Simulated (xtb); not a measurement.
Input file for xtb: GFN2-xTB on LiCl, a point of a bond scan (R = 1.815 Å).

```
$ xtb mol.xyz --gfn 2 --sp --chrg 0 --uhf 0
2

Li    -0.00000000    -0.00000000    -1.71432359
Cl     0.00000000     0.00000000     0.10084256
```

**Question.** Predict the final total energy.

**Answer.** -4.8729 hartree.
